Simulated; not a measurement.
Saddle point of CH$_{2}$F$_{3}$, doublet (CHF₂ ([F][CH][F]) + HF → CF + HF + HF; bonds formed: F1–H5, F3–H6; bonds broken: F1–C2, C2–H6, F3–H5), PBE0-D4/def2-TZVP structure:

F1  (0.317, 0.722, -0.963)
C2  (0.294, 0.470, 0.871)
F3  (-1.133, -0.948, -0.450)
F4  (1.525, 0.283, 1.105)
H5  (-0.394, -0.030, -1.021)
H6  (-0.608, -0.496, 0.458)
(Å)

Energies are electronic, without zero-point energy. Barriers and step energies count from the start structure reached by relaxing down the imaginary mode; all methods use the PBE0-D4 structures, on which another method's saddle can fall below an end. Program: an electronic-structure code. Basis: def2-TZVPP, with def2-QZVPP for the basis limit. Cores are frozen in the correlated methods; orbitals are unrestricted. B3LYP uses VWN-RPA correlation. Extrapolation: Hartree–Fock as exp(−7.88 √X), correlation as X^−2.97.

```
      method  barrier (kcal/mol)  step energy (kcal/mol)
       SPW92               44.29                   53.09
      PBE-D4               49.67                   48.63
     BLYP-D4               49.46                   44.22
   r2SCAN-D4               53.68                   50.75
      B97M-V               58.01                   47.95
     PBE0-D4                   ?                   51.19
    B3LYP-D4               55.87                   46.96
  r2SCAN0-D4               59.79                   52.12
    BHLYP-D4               63.70                   48.61
CAM-B3LYP-D4                   ?                   48.40
     wB97X-V               58.58                   48.40
     wB97M-V               57.25                   46.36
      B2PLYP               58.30                   47.47
    PBE-QIDH               62.50                   51.73
  RPA on PBE                   ?                   44.03
          HF               76.00                   46.81
         MP2               61.90                   49.34
        CCSD               64.10                   46.66
     CCSD(T)               60.61                   46.09
```

**Question.** Fill in the withheld barriers. (To be estimated.)

**Answer.** The calculation gives: RPA on PBE 56.98; CAM-B3LYP-D4 57.24; PBE0-D4 57.76 kcal/mol. Each is the energy of the saddle less that of the start structure, by the same method.

For comparison, the barrier by CCSD(T) at an estimated basis limit (MP2 extrapolated from triple and quadruple zeta, plus CCSD(T) − MP2 in triple zeta) is 60.97 kcal/mol.

No T1 diagnostic of these runs exceeds 0.018. ⟨S²⟩ of the unrestricted Hartree–Fock references: 0.76 (a pure state has 0.75).

Labels in which every atom is bracketed show which atoms are joined, not bond orders.

For scale, one of the runs: CCSD(T)/def2-TZVPP, 152 basis functions, launched by `dft run in.yaml --threads 4 --pin off --events-out ev --progress --plain --max-ram 9574MiB`. The run took 100 s on 4 CPU threads of an Arm Neoverse V1 (shared host), with 3 GiB of host memory at its peak.
